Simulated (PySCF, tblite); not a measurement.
# dimethoxymethane (C3H8O2): a rotation path, then NMR shifts and spin-spin couplings on frames, part 2 of 3

tblite 0.8.0 and PySCF 2.14.0. Atoms count from 0. The steps go on from the part before.

## Step 6: Spin-spin couplings: image 2, B3LYP/pcJ-1

Job settings and geometry (Å):

```
{"job": {"kind": "j", "xc": "B3LYP", "basis": "pcJ-1"}, "charge": 0, "multiplicity": 1}
C     -1.734200    -0.393200    -0.114400
O     -0.951200     0.455500     0.705600
C      0.069600     1.124000     0.028500
O      0.903400     0.299000    -0.720100
C      1.661900    -0.607900     0.052500
H     -1.784800    -0.013600    -1.137400
H     -2.732400    -0.427300     0.319400
H     -1.315500    -1.404000    -0.135900
H      0.625500     1.659800     0.814000
H     -0.340000     1.844500    -0.698200
H      2.312800    -0.072400     0.751900
H      1.017800    -1.286600     0.619400
H      2.262700    -1.177300    -0.653000
```

Method: B3LYP/pcJ-1 indirect spin-spin coupling, non-relativistic, gas phase.

Output:

```text
coarse grid: 10392 points
cycle   1  E = -269.4036897063  dE =  4.757e-01  |g| = 7.738e-01  |ddm| = 2.613e+00
cycle   2  E = -269.2791718208  dE =  1.245e-01  |g| = 1.155e+00  |ddm| = 1.324e+00
cycle   3  E = -269.5051869095  dE = -2.260e-01  |g| = 7.088e-02  |ddm| = 8.484e-01
cycle   4  E = -269.5059271789  dE = -7.403e-04  |g| = 2.597e-02  |ddm| = 4.517e-02
cycle   5  E = -269.5060667012  dE = -1.395e-04  |g| = 8.383e-03  |ddm| = 2.016e-02
cycle   6  E = -269.5060815176  dE = -1.482e-05  |g| = 9.142e-04  |ddm| = 5.393e-03
cycle   7  E = -269.5060816634  dE = -1.457e-07  |g| = 3.939e-04  |ddm| = 9.108e-04
final grid: 99016 points
cycle   8  E = -269.5664073762  dE = -1.458e-04  |g| = 7.938e-03  |ddm| = 1.823e-02
cycle   9  E = -269.5664000749  dE =  7.301e-06  |g| = 1.001e-02  |ddm| = 9.180e-03
cycle  10  E = -269.5664188447  dE = -1.877e-05  |g| = 1.109e-03  |ddm| = 5.126e-03
cycle  11  E = -269.5664189959  dE = -1.512e-07  |g| = 5.834e-04  |ddm| = 1.194e-03
cycle  12  E = -269.5664190634  dE = -6.755e-08  |g| = 3.325e-05  |ddm| = 4.423e-04
cycle  13  E = -269.5664190636  dE = -1.770e-10  |g| = 1.406e-05  |ddm| = 3.043e-05
converged SCF energy = -269.5664190636

Indirect spin-spin couplings (Hz)
  i      j    bonds     total        FC       PSO       DSO        SD
  0 C    1 O    1     23.240    24.294    -0.943    -0.112         -
  0 C    2 C    2     -2.478    -2.206    -0.241    -0.031         -
  0 C    3 O    3     -0.540    -0.520    -0.013    -0.007         -
  0 C    4 C    4      0.505     0.503     0.026    -0.023         -
  0 C    5 H    1    141.625   140.603     0.207     0.816         -
  0 C    6 H    1    148.668   147.694     0.241     0.732         -
  0 C    7 H    1    149.149   148.138     0.212     0.799         -
  0 C    8 H    3     10.404    10.469     0.579    -0.644         -
  0 C    9 H    3      2.733     2.727     0.104    -0.099         -
  1 O    2 C    1     28.811    27.113     1.841    -0.143         -
  1 O    4 C    3      0.107     0.093     0.011     0.003         -
  1 O    5 H    2     -2.651    -1.831    -0.965     0.145         -
  1 O    6 H    2    -13.585   -12.890    -0.776     0.081         -
  1 O    7 H    2     -4.909    -4.257    -0.766     0.114         -
  1 O    8 H    2    -19.401   -19.354    -0.065     0.019         -
  1 O    9 H    2     -3.181    -3.264    -0.042     0.125         -
  1 O   10 H    4     -0.550    -0.501    -0.118     0.069         -
  1 O   12 H    4     -0.211    -0.221    -0.199     0.209         -
  2 C    3 O    1     28.732    26.707     2.169    -0.144         -
  2 C    4 C    2     -2.492    -2.206    -0.256    -0.030         -
  2 C    5 H    3      6.186     6.231    -0.229     0.183         -
  2 C    6 H    3      8.327     8.403     0.465    -0.540         -
  2 C    7 H    3     -0.344    -0.264     0.176    -0.256         -
  2 C    8 H    1    164.489   163.774    -0.473     1.188         -
  2 C    9 H    1    167.767   167.060    -0.478     1.185         -
  2 C   10 H    3      1.986     2.043    -0.071     0.015         -
  2 C   11 H    3      2.081     2.187    -0.070    -0.036         -
  2 C   12 H    3     11.437    11.504     0.530    -0.597         -
  3 O    4 C    1     23.510    24.388    -0.766    -0.112         -
  3 O    5 H    4     -1.016    -0.967     0.060    -0.110         -
  3 O    7 H    4     -0.161    -0.132     0.039    -0.069         -
  3 O    8 H    2     -2.110    -2.168    -0.075     0.133         -
  3 O    9 H    2    -20.956   -20.981     0.005     0.019         -
  3 O   10 H    2     -2.969    -2.328    -0.782     0.141         -
  3 O   11 H    2     -3.004    -2.343    -0.789     0.128         -
  3 O   12 H    2    -13.611   -12.883    -0.793     0.065         -
  4 C    8 H    3      4.514     4.483     0.041    -0.010         -
  4 C    9 H    3     10.995    11.063     0.576    -0.644         -
  4 C   10 H    1    142.783   141.745     0.255     0.783         -
  4 C   11 H    1    146.152   145.135     0.198     0.819         -
  4 C   12 H    1    149.720   148.755     0.228     0.737         -
  5 H    6 H    2    -11.782   -11.771     2.579    -2.590         -
  5 H    7 H    2    -11.035   -11.071     2.304    -2.268         -
  5 H    8 H    4     -0.811    -0.646     1.919    -2.085         -
  5 H    9 H    4      0.170     0.108    -1.542     1.604         -
  6 H    7 H    2    -10.299   -10.310     2.570    -2.560         -
  6 H    8 H    4     -0.205    -0.090     1.939    -2.055         -
  6 H    9 H    4     -0.184    -0.031     1.158    -1.312         -
  7 H    8 H    4     -0.670    -0.485     1.788    -1.974         -
  7 H    9 H    4      0.374     0.547     1.547    -1.720         -
  8 H    9 H    2     -7.465    -7.536     2.027    -1.956         -
  8 H   10 H    4      0.296     0.238    -1.531     1.588         -
  8 H   11 H    4      0.349     0.494     0.462    -0.606         -
  8 H   12 H    4     -0.533    -0.380     1.749    -1.902         -
  9 H   10 H    4     -0.784    -0.625     1.639    -1.798         -
  9 H   11 H    4     -0.978    -0.785     1.984    -2.176         -
  9 H   12 H    4      0.299     0.409     1.965    -2.075         -
 10 H   11 H    2     -9.499    -9.544     2.358    -2.312         -
 10 H   12 H    2    -11.575   -11.554     2.639    -2.661         -
 11 H   12 H    2    -11.326   -11.328     2.532    -2.530         -
```

Wall time 53 s (1 thread, shared host).

In short: J(C2,H8) 166.1 Hz, J(C0,H5) 146.3 Hz, J(O1,C2) 28.8 Hz (means over like pairs).

## Step 7: Shielding tensors: image 4, PBE0/pcSseg-1

Job settings and geometry (Å):

```
{"job": {"kind": "nmr", "xc": "PBE0", "basis": "pcSseg-1", "pop": false}, "charge": 0, "multiplicity": 1}
C     -1.671000    -0.454300    -0.039800
O     -1.266100     0.837000     0.351700
C      0.064700     1.229800     0.059000
O      0.805300     0.384000    -0.749000
C      1.565000    -0.612800    -0.095200
H     -1.346300    -0.687500    -1.057300
H     -2.758800    -0.444100     0.001100
H     -1.295700    -1.221700     0.649000
H      0.578400     1.406800     1.022200
H     -0.013100     2.183700    -0.482700
H      2.124000    -0.190100     0.746300
H      0.946200    -1.439400     0.267300
H      2.263100    -0.990900    -0.840500
```

With the program's defaults for keys left out, this is: GIAO PBE0/pcSseg-1 NMR shielding, non-relativistic, gas phase.

Output:

```text
coarse grid: 10392 points
cycle   1  E = -269.0662972458  dE =  5.160e-01  |g| = 6.937e-01  |ddm| = 2.888e+00
cycle   2  E = -268.9912346328  dE =  7.506e-02  |g| = 9.603e-01  |ddm| = 1.129e+00
cycle   3  E = -269.1513884164  dE = -1.602e-01  |g| = 5.470e-02  |ddm| = 6.875e-01
cycle   4  E = -269.1518712184  dE = -4.828e-04  |g| = 1.648e-02  |ddm| = 3.450e-02
cycle   5  E = -269.1519260227  dE = -5.480e-05  |g| = 6.313e-03  |ddm| = 1.401e-02
cycle   6  E = -269.1519344473  dE = -8.425e-06  |g| = 1.043e-03  |ddm| = 4.312e-03
final grid: 99016 points
cycle   7  E = -269.2031983365  dE = -2.090e-05  |g| = 1.326e-02  |ddm| = 1.906e-02
cycle   8  E = -269.2031723932  dE =  2.594e-05  |g| = 1.817e-02  |ddm| = 1.547e-02
cycle   9  E = -269.2032295994  dE = -5.721e-05  |g| = 1.101e-03  |ddm| = 9.399e-03
cycle  10  E = -269.2032298658  dE = -2.663e-07  |g| = 1.172e-04  |ddm| = 9.399e-04
cycle  11  E = -269.2032298673  dE = -1.532e-09  |g| = 8.512e-05  |ddm| = 1.261e-04
cycle  12  E = -269.2032298685  dE = -1.210e-09  |g| = 1.838e-05  |ddm| = 6.175e-05
cycle  13  E = -269.2032298686  dE = -5.980e-11  |g| = 3.289e-06  |ddm| = 1.350e-05
converged SCF energy = -269.2032298686

GIAO shielding tensors (ppm)
atom      isotropic    diamagn.    paramagn.     s11        s22        s33       span
  0 C      136.327     246.030    -109.703    105.348    121.994    181.640     76.291
  1 O      297.715     395.804     -98.089    217.553    267.509    408.083    190.531
  2 C       84.989     241.088    -156.099     58.760     85.128    111.080     52.320
  3 O      288.836     395.497    -106.661    236.988    310.305    319.214     82.226
  4 C      121.877     245.380    -123.503     84.548     99.167    181.917     97.369
  5 H       27.658      30.516      -2.858     24.082     26.384     32.508      8.426
  6 H       28.075      28.642      -0.567     23.872     26.386     33.967     10.095
  7 H       28.498      30.750      -2.252     24.950     26.450     34.094      9.144
  8 H       26.965      29.958      -2.993     22.279     27.738     30.878      8.599
  9 H       26.207      28.578      -2.371     21.058     26.916     30.647      9.589
 10 H       28.521      29.510      -0.989     24.998     26.534     34.032      9.034
 11 H       27.828      30.882      -3.054     23.552     26.915     33.016      9.465
 12 H       27.676      28.714      -1.038     23.876     25.318     33.835      9.959
```

Wall time 21 s (1 thread, shared host).

This run: δ C2 101.9, C4 65.0, C0 50.6, O3 47.2, H9 5.51, H8 4.75 ppm.

## Step 8: Indirect couplings: image 4, B3LYP/pcJ-1

Settings changed since step 7:

```diff
@@ -1,2 +1,2 @@
-{"job": {"kind": "nmr", "xc": "PBE0", "basis": "pcSseg-1", "pop": false}, "charge": 0, "multiplicity": 1}
+{"job": {"kind": "j", "xc": "B3LYP", "basis": "pcJ-1"}, "charge": 0, "multiplicity": 1}
 C     -1.671000    -0.454300    -0.039800
```

Method: B3LYP/pcJ-1 indirect spin-spin coupling, non-relativistic, gas phase.

Output:

```text
coarse grid: 10392 points
cycle   1  E = -269.3905421279  dE =  4.695e-01  |g| = 7.851e-01  |ddm| = 2.607e+00
cycle   2  E = -269.2564828285  dE =  1.341e-01  |g| = 1.183e+00  |ddm| = 1.403e+00
cycle   3  E = -269.4950784324  dE = -2.386e-01  |g| = 7.219e-02  |ddm| = 9.121e-01
cycle   4  E = -269.4958409270  dE = -7.625e-04  |g| = 2.744e-02  |ddm| = 4.669e-02
cycle   5  E = -269.4959949903  dE = -1.541e-04  |g| = 8.812e-03  |ddm| = 2.094e-02
cycle   6  E = -269.4960106544  dE = -1.566e-05  |g| = 1.647e-03  |ddm| = 5.841e-03
cycle   7  E = -269.4960110689  dE = -4.145e-07  |g| = 7.218e-04  |ddm| = 1.479e-03
final grid: 99016 points
cycle   8  E = -269.5561457068  dE = -1.408e-04  |g| = 8.084e-03  |ddm| = 1.558e-02
cycle   9  E = -269.5561374650  dE =  8.242e-06  |g| = 1.039e-02  |ddm| = 8.989e-03
cycle  10  E = -269.5561572458  dE = -1.978e-05  |g| = 1.117e-03  |ddm| = 5.289e-03
cycle  11  E = -269.5561574096  dE = -1.638e-07  |g| = 5.628e-04  |ddm| = 1.244e-03
cycle  12  E = -269.5561574742  dE = -6.454e-08  |g| = 3.215e-05  |ddm| = 4.294e-04
cycle  13  E = -269.5561574744  dE = -1.771e-10  |g| = 1.443e-05  |ddm| = 3.394e-05
converged SCF energy = -269.5561574744

Indirect spin-spin couplings (Hz)
  i      j    bonds     total        FC       PSO       DSO        SD
  0 C    1 O    1     22.730    23.557    -0.715    -0.111         -
  0 C    2 C    2     -2.831    -2.680    -0.107    -0.044         -
  0 C    3 O    3     -4.214    -4.283     0.085    -0.016         -
  0 C    4 C    4      0.413     0.383     0.027     0.004         -
  0 C    5 H    1    147.250   146.266     0.144     0.840         -
  0 C    6 H    1    148.805   147.826     0.232     0.746         -
  0 C    7 H    1    142.728   141.638     0.273     0.817         -
  0 C    8 H    3      0.435     0.449     0.420    -0.433         -
  0 C    9 H    3      2.926     2.951     0.475    -0.500         -
  0 C   11 H    5      0.346     0.348    -0.319     0.316         -
  1 O    2 C    1     30.915    30.786     0.271    -0.142         -
  1 O    4 C    3      0.327     0.300    -0.001     0.028         -
  1 O    5 H    2     -2.916    -2.161    -0.894     0.139         -
  1 O    6 H    2    -15.316   -14.531    -0.855     0.070         -
  1 O    7 H    2     -4.423    -3.834    -0.724     0.135         -
  1 O    8 H    2    -11.341   -11.189    -0.206     0.054         -
  1 O    9 H    2    -13.703   -13.550    -0.201     0.049         -
  1 O   10 H    4     -0.530    -0.499    -0.147     0.115         -
  1 O   11 H    4     -0.725    -0.592    -0.143     0.011         -
  2 C    3 O    1     29.306    26.987     2.462    -0.142         -
  2 C    4 C    2     -3.023    -2.612    -0.371    -0.040         -
  2 C    5 H    3      4.349     4.347     0.003    -0.001         -
  2 C    6 H    3     10.574    10.603     0.541    -0.570         -
  2 C    7 H    3      0.016     0.058     0.122    -0.164         -
  2 C    8 H    1    161.852   161.165    -0.490     1.177         -
  2 C    9 H    1    171.977   171.324    -0.478     1.130         -
  2 C   10 H    3      4.184     4.244    -0.130     0.070         -
  2 C   11 H    3      0.301     0.462    -0.021    -0.140         -
  2 C   12 H    3     11.957    12.044     0.495    -0.581         -
  3 O    4 C    1     24.184    25.129    -0.833    -0.112         -
  3 O    6 H    4     -0.252    -0.276    -0.182     0.205         -
  3 O    7 H    4      0.227     0.276    -0.056     0.007         -
  3 O    8 H    2     -1.316    -1.354    -0.092     0.130         -
  3 O    9 H    2    -17.161   -17.191    -0.014     0.045         -
  3 O   10 H    2     -2.295    -1.600    -0.841     0.145         -
  3 O   11 H    2     -3.512    -2.930    -0.713     0.132         -
  3 O   12 H    2    -13.256   -12.549    -0.768     0.061         -
  4 C    6 H    5      0.955     0.976     0.308    -0.329         -
  4 C    7 H    5      1.621     1.645    -0.211     0.187         -
  4 C    8 H    3      9.661     9.647    -0.072     0.086         -
  4 C    9 H    3     12.817    12.893     0.522    -0.597         -
  4 C   10 H    1    143.477   142.497     0.207     0.773         -
  4 C   11 H    1    146.674   145.701     0.185     0.789         -
  4 C   12 H    1    148.911   147.987     0.202     0.722         -
  5 H    6 H    2    -12.609   -12.604     2.484    -2.489         -
  5 H    7 H    2     -7.886    -7.932     2.300    -2.254         -
  6 H    7 H    2    -11.305   -11.302     2.493    -2.497         -
  6 H    8 H    4     -0.564    -0.447     1.926    -2.043         -
  6 H    9 H    4     -0.818    -0.684     1.594    -1.729         -
  7 H    8 H    4      0.283     0.420     0.362    -0.499         -
  7 H    9 H    4      0.252     0.411     2.086    -2.246         -
  8 H    9 H    2     -7.870    -7.935     1.960    -1.895         -
  8 H   10 H    4     -0.260    -0.395    -2.018     2.153         -
  8 H   12 H    4     -0.323    -0.176     1.611    -1.758         -
  9 H   10 H    4     -0.306    -0.162     1.274    -1.418         -
  9 H   11 H    4     -0.691    -0.519     2.064    -2.235         -
  9 H   12 H    4      0.178     0.298     1.776    -1.896         -
 10 H   11 H    2     -8.894    -8.927     2.420    -2.387         -
 10 H   12 H    2    -12.765   -12.735     2.582    -2.612         -
 11 H   12 H    2    -11.599   -11.597     2.530    -2.533         -
```

Wall time 53 s (1 thread, shared host).

This run: J(C2,H8) 166.9 Hz, J(C0,H5) 146.3 Hz, J(O1,C2) 30.1 Hz (means over like pairs).

## Step 9: NMR shieldings: image 6, PBE0/pcSseg-1

Job settings and geometry (Å):

```
{"job": {"kind": "nmr", "xc": "PBE0", "basis": "pcSseg-1", "pop": false}, "charge": 0, "multiplicity": 1}
C     -1.668600    -0.432800     0.018900
O     -1.310400     0.921500    -0.152600
C      0.040900     1.219000     0.027300
O      0.926400     0.498700    -0.778000
C      1.582400    -0.598800    -0.179600
H     -1.323800    -1.036500    -0.826200
H     -2.756300    -0.456600     0.055300
H     -1.264200    -0.839200     0.953400
H      0.325500     1.108700     1.093200
H      0.121000     2.271900    -0.267300
H      2.005500    -0.321600     0.792700
H      0.927000    -1.466000    -0.046900
H      2.390300    -0.867900    -0.858200
```

Level: GIAO PBE0/pcSseg-1 NMR shielding, non-relativistic, gas phase.

Output:

```text
coarse grid: 10392 points
cycle   1  E = -269.0696720160  dE =  5.225e-01  |g| = 6.968e-01  |ddm| = 2.886e+00
cycle   2  E = -268.9867308025  dE =  8.294e-02  |g| = 9.826e-01  |ddm| = 1.197e+00
cycle   3  E = -269.1562642507  dE = -1.695e-01  |g| = 5.635e-02  |ddm| = 7.425e-01
cycle   4  E = -269.1567707190  dE = -5.065e-04  |g| = 1.838e-02  |ddm| = 3.634e-02
cycle   5  E = -269.1568417555  dE = -7.104e-05  |g| = 6.280e-03  |ddm| = 1.523e-02
cycle   6  E = -269.1568501899  dE = -8.434e-06  |g| = 7.671e-04  |ddm| = 4.317e-03
final grid: 99016 points
cycle   7  E = -269.2087961398  dE = -2.788e-05  |g| = 1.374e-02  |ddm| = 2.391e-02
cycle   8  E = -269.2087675709  dE =  2.857e-05  |g| = 1.894e-02  |ddm| = 1.628e-02
cycle   9  E = -269.2088298717  dE = -6.230e-05  |g| = 1.142e-03  |ddm| = 1.002e-02
cycle  10  E = -269.2088301668  dE = -2.952e-07  |g| = 1.260e-04  |ddm| = 1.052e-03
cycle  11  E = -269.2088301701  dE = -3.294e-09  |g| = 4.026e-05  |ddm| = 1.368e-04
cycle  12  E = -269.2088301704  dE = -3.297e-10  |g| = 1.214e-05  |ddm| = 3.884e-05
converged SCF energy = -269.2088301704

GIAO shielding tensors (ppm)
atom      isotropic    diamagn.    paramagn.     s11        s22        s33       span
  0 C      128.970     246.690    -117.719     99.563    110.414    176.934     77.370
  1 O      267.876     394.472    -126.596    202.295    258.608    342.727    140.432
  2 C       82.724     243.177    -160.453     53.435     86.327    108.410     54.975
  3 O      283.773     395.737    -111.964    214.111    296.802    340.407    126.296
  4 C      122.373     245.371    -122.997     87.962     97.462    181.696     93.734
  5 H       27.820      30.706      -2.887     24.325     26.225     32.909      8.584
  6 H       27.888      28.642      -0.754     23.969     26.035     33.661      9.693
  7 H       28.750      30.883      -2.133     25.976     26.878     33.398      7.422
  8 H       27.368      30.810      -3.442     22.650     28.518     30.935      8.285
  9 H       26.262      28.518      -2.256     21.339     26.844     30.603      9.263
 10 H       28.412      29.727      -1.315     24.995     26.489     33.751      8.756
 11 H       27.867      30.993      -3.127     23.727     27.103     32.770      9.043
 12 H       27.681      28.638      -0.957     23.911     25.388     33.745      9.835
```

Run time: 22 s. Hardware: 1 thread, shared host.

This run: δ C2 104.2, C4 64.6, C0 58.0, O1 68.2, H9 5.46, H8 4.35 ppm.

[end of part 2 of 3]
